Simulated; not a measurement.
# SiH2OF (SMILES O[SiH]F) at U-wB97X/def2-TZVP

Aim: the vertical ionisation energy of SiH2OF at U-wB97X/def2-TZVP, from 2 runs. 

Program for the calculation: unnamed code.

62 further runs of the same task are left out: 62 set aside as unsound or not needed.

## (1) The structure to begin with

The species is SiH2OF (5 atoms), meant as a doublet with charge 0. SMILES: `O[SiH]F`. Geometry: relaxed at PBE0-D4/def2-TZVP. This is one conformer, not always the lowest.

Bond lengths: O1–Si2 1.636 Å, Si2–F3 1.603 Å, O1–H4 0.959 Å, Si2–H5 1.490 Å. Angles: O1–Si2–F3 110.5°, O1–Si2–H5 105.3°, F3–Si2–H5 107.6°, Si2–O1–H4 119.2°.

## (2) A single-point energy at U-wB97X/def2-TZVP

The input, job.yaml:

```yaml
crystal:
  periodic: [false, false, false]
  atoms:
    - {symbol: O, position_ang: [-0.615200, -0.884600, -0.276300]}
    - {symbol: Si, position_ang: [0.283900, 0.245700, 0.493100]}
    - {symbol: F, position_ang: [0.207000, 1.646500, -0.283100]}
    - {symbol: H, position_ang: [-1.564500, -0.765100, -0.338000]}
    - {symbol: H, position_ang: [1.688800, -0.242600, 0.404400]}
basis:
  gaussian:
    orbitals: def2-TZVP
hamiltonian:
  xc: {name: wB97X}
output: {orbitals: {seedname: orbitals}}
magnetization:
  spin_polarized: true
  initial_magnetization: 1
accuracy: high
```

On the command line:

```console
dft run job.yaml --threads 1 --pin off --max-ram 3480MiB --events-out events.jsonl --progress --plain --runs-dir runs
```

Standard output:

```text
Warning: RAYON_NUM_THREADS=1 ignored (pool sized by the plan → 1); use --threads N
Functional definition: wB97X
  name "wB97X"
  parameter omega = 0.3/bohr
  parameter cx = 0.157706
  parameter cx1 = 0.726479
  parameter cx2 = 1.04760
  parameter cx3 = -5.70635
  parameter cx4 = 13.2794
  parameter css1 = -4.33879
  parameter css2 = 18.2308
  parameter css3 = -31.7430
  parameter css4 = 17.2901
  parameter cos1 = 2.37031
  parameter cos2 = -11.3995
  parameter cos3 = 6.58405
  parameter cos4 = -3.78132
  exchange = spin_sum(e_x_unif_sr(omega)*poly(b97_u_x, 1 - cx, cx1, cx2, cx3, cx4)) + cx*exact_x_sr(omega)
      + exact_x_lr(omega)
  correlation = spin_sum(e_c_pw_same_spin*poly(b97_u_same, 1, css1, css2, css3, css4))
      + integral(e_c_pw_opposite_spin*poly(b97_u_opposite, 1, cos1, cos2, cos3, cos4))
1873 factors; integrals over basis functions are off by at most 3.9e-9 eV
293 factors; integrals over basis functions are off by at most 1.9e-9 eV
mean field evaluation 1: about -12671.7037 eV, gradient 4.0e1 eV
mean field evaluation 2: about -12670.2255 eV, gradient 4.7e1 eV
mean field evaluation 4: about -12676.5935 eV, gradient 1.2e0 eV
mean field evaluation 8: about -12676.6767 eV, gradient 5.4e-2 eV
mean field evaluation 16: about -12676.6767 eV, gradient 1.3e-4 eV
mean field -12676.67674273 eV, -465.8592777353 hartree, gradient 4.5e-8 eV, S^2 0.751956; 0 other end points of the search recorded, 0 dependent functions left out
reference -12676.67674070 eV, -465.8592776605 hartree; 17, 16 occupied and 94, 95 virtual orbitals, 1873 factors
Total energy: -12676.67674070 eV, -465.8592776605 hartree
```

Run time: 39 s. Hardware: 1 thread of Intel Xeon Platinum 8259CL at 2.50GHz (Skylake/Cascade Lake), shared host; peak memory 0.72 GiB.

## (3) The singlet cation, same level

The input, molecule.yaml:

```yaml
crystal:
  periodic: [false, false, false]
  atoms:
    - {symbol: O, position_ang: [-0.615200, -0.884600, -0.276300]}
    - {symbol: Si, position_ang: [0.283900, 0.245700, 0.493100]}
    - {symbol: F, position_ang: [0.207000, 1.646500, -0.283100]}
    - {symbol: H, position_ang: [-1.564500, -0.765100, -0.338000]}
    - {symbol: H, position_ang: [1.688800, -0.242600, 0.404400]}
basis:
  gaussian: {orbitals: def2-TZVP}
total_charge: 1
hamiltonian: {xc: {name: wB97X}}
accuracy: high
output: {orbitals: {seedname: orbitals}}
```

On the command line:

```console
dft run molecule.yaml --threads 1 --pin off --max-ram 3480MiB --events-out events.jsonl --progress --plain --runs-dir runs
```

Standard output:

```text
Warning: RAYON_NUM_THREADS=1 ignored (pool sized by the plan → 1); use --threads N
Functional definition: wB97X
  name "wB97X"
  parameter omega = 0.3/bohr
  parameter cx = 0.157706
  parameter cx1 = 0.726479
  parameter cx2 = 1.04760
  parameter cx3 = -5.70635
  parameter cx4 = 13.2794
  parameter css1 = -4.33879
  parameter css2 = 18.2308
  parameter css3 = -31.7430
  parameter css4 = 17.2901
  parameter cos1 = 2.37031
  parameter cos2 = -11.3995
  parameter cos3 = 6.58405
  parameter cos4 = -3.78132
  exchange = spin_sum(e_x_unif_sr(omega)*poly(b97_u_x, 1 - cx, cx1, cx2, cx3, cx4)) + cx*exact_x_sr(omega)
      + exact_x_lr(omega)
  correlation = spin_sum(e_c_pw_same_spin*poly(b97_u_same, 1, css1, css2, css3, css4))
      + integral(e_c_pw_opposite_spin*poly(b97_u_opposite, 1, cos1, cos2, cos3, cos4))
1873 factors; integrals over basis functions are off by at most 3.9e-9 eV
293 factors; integrals over basis functions are off by at most 1.9e-9 eV
mean field evaluation 1: about -12653.1235 eV, gradient 9.9e1 eV
mean field evaluation 2: about -12637.7185 eV, gradient 1.4e2 eV
mean field evaluation 4: about -12667.7788 eV, gradient 5.9e0 eV
mean field evaluation 8: about -12667.8250 eV, gradient 6.6e-2 eV
mean field evaluation 16: about -12667.8250 eV, gradient 5.2e-5 eV
mean field -12667.82499092 eV, -465.5339818562 hartree, gradient 7.8e-8 eV, S^2 0.000000; 0 other end points of the search recorded, 0 dependent functions left out
reference -12667.82498825 eV, -465.5339817581 hartree; 16, 16 occupied and 95, 95 virtual orbitals, 1873 factors
Total energy: -12667.82498825 eV, -465.5339817581 hartree
```

Run time: 20 s. Hardware: 1 thread of Intel Xeon Platinum 8259CL at 2.50GHz (Skylake/Cascade Lake), shared host; peak memory 0.46 GiB.

## (4) Summary of results

At U-wB97X/def2-TZVP:

| quantity | value |
| --- | --- |
| doublet SiH2OF: total energy | -465.85928 Eh |
| doublet SiH2OF: HOMO energy (highest over α and β) | -8.55 eV |
| doublet SiH2OF: LUMO energy (lowest over α and β) | -0.93 eV |
| doublet SiH2OF: ⟨S²⟩ | 0.752 |
| singlet cation: total energy | -465.53398 Eh |
| singlet cation: HOMO energy | -19.70 eV |
| singlet cation: LUMO energy | -9.02 eV |
| singlet cation: HOMO–LUMO gap | 10.67 eV |
| vertical ionisation energy (to the singlet cation) | 8.852 eV |

In words: Removing an electron at fixed nuclei costs 8.85 eV (854 kJ/mol). 
